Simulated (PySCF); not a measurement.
**C4H11N: calculation and literature**

Molfile (atoms numbered from 1):
```
C4H11N
     RDKit          3D

 16 15  0  0  0  0  0  0  0  0999 V2000
   -0.3210   -1.2568   -0.6455 C   0  0  0  0  0  0  0  0  0  0  0  0
   -0.0360    0.0371    0.1186 C   0  0  0  0  0  0  0  0  0  0  0  0
   -0.6225    1.2216   -0.6379 C   0  0  0  0  0  0  0  0  0  0  0  0
    1.4667    0.2182    0.2835 C   0  0  0  0  0  0  0  0  0  0  0  0
   -0.6276    0.0357    1.4583 N   0  0  0  0  0  0  0  0  0  0  0  0
   -1.3983   -1.4043   -0.7641 H   0  0  0  0  0  0  0  0  0  0  0  0
    0.1283   -1.2450   -1.6426 H   0  0  0  0  0  0  0  0  0  0  0  0
    0.0808   -2.1192   -0.1057 H   0  0  0  0  0  0  0  0  0  0  0  0
   -1.7060    1.1147   -0.7457 H   0  0  0  0  0  0  0  0  0  0  0  0
   -0.4247    2.1498   -0.0991 H   0  0  0  0  0  0  0  0  0  0  0  0
   -0.1936    1.2968   -1.6398 H   0  0  0  0  0  0  0  0  0  0  0  0
    1.9628    0.2749   -0.6879 H   0  0  0  0  0  0  0  0  0  0  0  0
    1.9010   -0.6224    0.8331 H   0  0  0  0  0  0  0  0  0  0  0  0
    1.6781    1.1331    0.8404 H   0  0  0  0  0  0  0  0  0  0  0  0
   -1.6295   -0.1081    1.3937 H   0  0  0  0  0  0  0  0  0  0  0  0
   -0.2581   -0.7394    1.9982 H   0  0  0  0  0  0  0  0  0  0  0  0
  1  2  1  0
  2  3  1  0
  2  4  1  0
  2  5  1  0
  1  6  1  0
  1  7  1  0
  1  8  1  0
  3  9  1  0
  3 10  1  0
  3 11  1  0
  4 12  1  0
  4 13  1  0
  4 14  1  0
  5 15  1  0
  5 16  1  0
M  END
```

Theory: NMR shieldings at B97-2/pcSseg-2/GIAO, structure optimised with PBE0-D3(BJ)/def2-TZVP, in PySCF 2.14 (one averaged value for each set of equivalent atoms, in vacuum, one computed conformer, non-relativistic Hamiltonian).

Reference values: measured (solution, not stated per compound (mostly CDCl3 or CCl4); Pretsch, Buehlmann, Badertscher, Structure Determination of Organic Compounds, 4th ed. (2009)).
| atoms | quantity | reference | computed | computed, scaled |
| --- | --- | --- | --- | --- |
| C2 | δ ¹³C | 47.2 | 50.9 | 47.0 |
| C1/C3/C4 | δ ¹³C | 32.9 | 34.7 | 31.4 |
| H6/H7/H8/H9/H10/H11/H12/H13/H14 | δ ¹H | 1.15 | 1.07 | 1.15 |

Computed shifts are σ(ref) − σ with the named reference compound (TMS for H and C) calculated as an isolated molecule at the same level. The measured values may be among those fitted. Scaled to experiment by linear calibration (H and C: mostly CDCl3 data, vs TMS): ¹³C (scatter 2.0 ppm rms, 2.1 ppm with the 1 outlier that the fit left out); ¹H (scatter 0.14 ppm rms, 0.16 ppm with the 4 outliers that the fit left out). A few per cent of atoms miss by over 2 rms, more outside the fitted compound classes. Hydrogens on heteroatoms aren't scaled, only referred to computed TMS.

Task: How far are the unscaled ¹³C shifts from the references?

Result: Mean signed difference +2.75 ppm, mean absolute 2.75 ppm over 2 comparisons; the largest is +3.7 ppm at C2 (fully substituted sp3 carbon bonded to N).

The B97-2/pcSseg-2 NMR shielding run behind this (16 atoms in its input) took 51 s of wall time on one thread of Intel Xeon 6975P-C, with a peak memory of 1.4 GiB. The host was shared with other jobs.
